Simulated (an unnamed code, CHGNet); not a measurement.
**1T (CdI2-type) ZrTe2: properties by level of theory**

| level (code) | equilibrium lattice constant a (Å) | lattice parameter c (Å) |
|---|---|---|
| CHGNet 0.3.0 | [?] | 8.208 |
| LDA (unnamed code) | 3.841 | [?] |
| PBE (unnamed code) | [?] | [?] |
| PBE-D3(BJ) (unnamed code) | 3.876 | [?] |
| rVV10 (unnamed code) | 4.016 | 6.737 |
| r²SCAN (unnamed code) | [?] | [?] |

**Question.** Complete the blanks.

**Answer.** 
- CHGNet 0.3.0, equilibrium lattice constant a (Å): 3.980
- LDA (unnamed code), lattice parameter c (Å): 6.494
- PBE (unnamed code), equilibrium lattice constant a (Å): 3.972
- PBE (unnamed code), lattice parameter c (Å): 7.051
- PBE-D3(BJ) (unnamed code), lattice parameter c (Å): 6.550
- r²SCAN (unnamed code), equilibrium lattice constant a (Å): 4.024
- r²SCAN (unnamed code), lattice parameter c (Å): 6.957

Caveats: LDA has no dispersion term either, though it tends to give short spacings of layers, chains or molecules (LDA); the cell comes from a level without a dispersion term, which matters for the spacing of layers, chains or molecules (PBE, r²SCAN); the layers themselves are much as in PBE but lie far further apart than at any density-functional level here, and the potential was trained on PBE and PBE+U data, which hold no dispersion term (CHGNet 0.3.0); the relaxation could not lower the start's symmetry, so the cell can be a saddle point above a distorted one (CHGNet 0.3.0, LDA, PBE, PBE-D3(BJ), rVV10, r²SCAN). The unnamed code's density-functional and Hartree–Fock values are scalar-relativistic unless marked +SOC, with PAW data made under PBE.

The computed numbers hold no vibrational or temperature effects.
